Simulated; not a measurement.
Input file:

```yaml
crystal:
  periodic: [false, false, false]
  atoms:
    - {symbol: O, position_ang: [0.000000, 0.000000, 0.146067]}
    - {symbol: Be, position_ang: [0.000000, 0.000000, -1.235633]}
    - {symbol: H, position_ang: [0.000000, 0.000000, 1.089567]}
basis:
  gaussian: {orbitals: def2-SVP, fitting: {mean_field: def2-universal-jkfit}}
magnetization: {spin_polarized: true, initial_magnetization: 1}
hamiltonian: {xc: {name: r2SCAN}}
correlation: {method: ccsd, electrons: all}
scf: {lower_state_search: full}
```

```sh
$ dft run in.yaml --threads 1 --pin off --events-out ev --progress --plain --max-ram 2393MiB
```

The program prints:

```
146 factors; integrals over basis functions are off by at most 1.7e-1 eV
mean field evaluation 1: about -2455.2850 eV, gradient 4.0e1 eV
mean field evaluation 2: about -2455.2868 eV, gradient 4.0e1 eV
mean field evaluation 4: about -2460.4254 eV, gradient 9.3e0 eV
mean field evaluation 8: about -2461.0452 eV, gradient 5.1e-2 eV
mean field evaluation 16: about -2461.0452 eV, gradient 9.3e-7 eV
mean field evaluation 32: about -2407.3047 eV, gradient 3.7e1 eV
mean field -2461.04522539 eV, -90.4417438767 hartree, gradient 9.7e-7 eV, S^2 0.753961; 0 other end points of the search recorded, 0 dependent functions left out
reference -2449.23956642 eV, -90.0078939118 hartree; 7, 6 occupied and 21, 22 virtual orbitals, 146 factors
second order -5.97060907 eV of doubles, -0.16050334 eV of singles
cycle   1  -5.87615031 eV  change    2.5e-1 eV  update   7.0e-2
cycle   2  -6.01735434 eV  change   -1.4e-1 eV  update   2.7e-2
cycle   3  -6.06386330 eV  change   -4.7e-2 eV  update   7.4e-3
cycle   4  -6.06547805 eV  change   -1.6e-3 eV  update   2.3e-3
cycle   5  -6.06473530 eV  change    7.4e-4 eV  update   1.0e-3
cycle   6  -6.06462641 eV  change    1.1e-4 eV  update   3.6e-4
cycle   7  -6.06464287 eV  change   -1.6e-5 eV  update   1.2e-4
cycle   8  -6.06466778 eV  change   -2.5e-5 eV  update   3.1e-5
cycle   9  -6.06466731 eV  change    4.7e-7 eV  update   9.5e-6
Total energy: -2455.30423373 eV, -90.2307663246 hartree
```

Ran on 1 thread of INTEL XEON PLATINUM 8581C, shared host: 1.1 s wall, 0.15 GiB peak host memory.

Hardware used: one thread of Intel Xeon Platinum 8581C. The machine was shared, and the program was a development build.
